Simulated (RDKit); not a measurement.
Job for RDKit: UFF on CH4 (SMILES C).

```python
from rdkit import Chem
from rdkit.Chem import AllChem, rdDetermineBonds

blocks = [
'''5

C     0.09232633   -0.02975535    4.28168873
H     0.47234201   -0.61881575    3.44840563
H     0.47132868   -0.43786234    5.21756055
H     0.42161516    1.00351590    4.17883260
H    -0.99641112   -0.06640475    4.28581169
''',
]
mol = None
for b in blocks:
    f = Chem.MolFromXYZBlock(b)
    rdDetermineBonds.DetermineBonds(f, charge=0)
    mol = f if mol is None else Chem.CombineMols(mol, f)
Chem.SanitizeMol(mol)
print(Chem.MolToSmiles(Chem.RemoveHs(mol)))
ff = AllChem.UFFGetMoleculeForceField(mol, vdwThresh=100.0, ignoreInterfragInteractions=False)
e = ff.CalcEnergy()
print(f'UFF energy {e:.6f} kcal/mol')
```

Output:

```
C
UFF energy 0.542400 kcal/mol
```

The run finished.

Cost: very roughly 0.020 core-seconds.
